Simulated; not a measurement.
Reactions of C₃H₅NS, SMILES `C1=NCCS1`.

Calculated with an electronic-structure code (gas phase, PBE0-D4/def2-TZVP geometries, no zero-point term in ΔE). CCSD(T)/CBS adds triple-zeta CCSD(T) − MP2 to the extrapolated MP2 energy (def2 sets, frozen cores). This one scheme is used for every species, atoms too. No spin–orbit coupling; open shells (•) take unrestricted orbitals. Spin–orbit coupling would lower the free atoms: a little for C, S. Each species was taken in one conformer, which may not be the lowest.

(1) Order these by ΔE at CCSD(T)/CBS, lowest first. (An estimate is asked.)
A. `C1=NCCS1` → `CC1=C(N)S1`
B. `C1=NCCS1` → `C#CSCN`
C. `C1=NCCS1` → `CC1N=C1S`
D. `C1=NCCS1` → 3 C• + 5 H• + N• + S•
E. `C1=NCCS1` → `C=NC(C)=S`
F. `C1=NCCS1` → `CC1=NCS1`
G. `C1=NCCS1` → `NC1=CSC1`
H. `C1=NCCS1` → `CC1(S)C=N1`

Largest T1 diagnostic: 0.017, for `C=NC(C)=S`.

Answers

(1) F (+13.3 kcal/mol), E (+16.0 kcal/mol), G (+20.2 kcal/mol), C (+35.0 kcal/mol), B (+37.4 kcal/mol), H (+40.4 kcal/mol), A (+43.1 kcal/mol), D (+964.0 kcal/mol).

Wall times of runs on species here (10 atoms): PBE0-D4/def2-TZVP relaxation (8 runs), 8 to 36 s each; PBE0-D4/def2-TZVP vibrational analysis (3 runs), 2.3 to 3.2 min each. They ran on 4 threads of various AMD EPYC and Arm Neoverse processors (where recorded). Some hosts were shared with other jobs. The program was a development build.
